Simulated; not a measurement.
Basis-set extrapolation for C3H3F3, SMILES `F[C@H]1[C@@H](F)[C@H]1F` (PBE0-D4/def2-TZVP geometry, frozen core). Multiplicity 1, RHF reference.

```json
{"": "HF", "def2-TZVPP": "-413.762427", "def2-QZVPP": "-413.780475"}
{"": "MP2 correlation", "def2-TZVPP": "-1.222049", "def2-QZVPP": "-1.326024"}
{"": "CCSD(T) correlation", "def2-TZVPP": "-1.286480", "def2-QZVPP": "not run"}
```

Energies in hartree. Use E(X) = E(∞) + A·exp(−7.88·√X) for Hartree–Fock and E(X) = E(∞) + B·X^(−2.97) for correlation, with X = 3 and 4, and add CCSD(T) minus MP2 of the smaller set to the MP2 limit.

Question: What is the CCSD(T) energy at the basis-set limit?

Answer: HF limit: -413.780475 + (-0.018048) × 0.13774 = -413.78296. MP2 limit: -1.326024 + (-0.103975) × 0.74074 = -1.40304. Higher-order term: -1.286480 − (-1.222049) = -0.06443. Total: -415.25043 hartree, 5.48 eV below CCSD(T)/def2-TZVPP.

Wall-clock times of runs on this molecule (9 atoms): PBE0-D4/def2-TZVPP single point, 1.9 s; CCSD(T)/def2-TZVPP single point, 90 s. They ran on 4 threads of Intel Xeon Platinum 8488C. The hosts were shared, and the program was a development build.
